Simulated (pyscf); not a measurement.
PySCF, gas phase, ωB97X-D3(BJ)/def2-SVP geometries.

**Question.** PBE/def2-TZVP puts the barrier of H₃C–Mg–CH₃ + H₂ → H₃C–MgH + CH₄ (four-centre exchange; singlet surface; C–Mg, H–H broken, H–Mg, C–H formed) at 0.91 eV and the reaction energy at -0.41 eV, from the separated reactants. What do r²SCAN/def2-TZVP, PBE0-D3(BJ)/def2-TZVP, ωB97M-D3(BJ)/def2-TZVP give on the same structures?

**Answer.** r²SCAN: ΔE‡ = 0.90 eV, ΔE = -0.42 eV; PBE0-D3(BJ): ΔE‡ = 0.94 eV, ΔE = -0.44 eV; ωB97M-D3(BJ): ΔE‡ = 1.11 eV, ΔE = -0.46 eV. PBE's barrier matches one of them and lies within 0.21 eV of the others. Its reaction energy lies over all of them, by 0.01 to 0.05 eV. At the saddle there is also a short H–Mg contact that neither side keeps. This is the saddle that the search found; another between the same sides may lie lower.
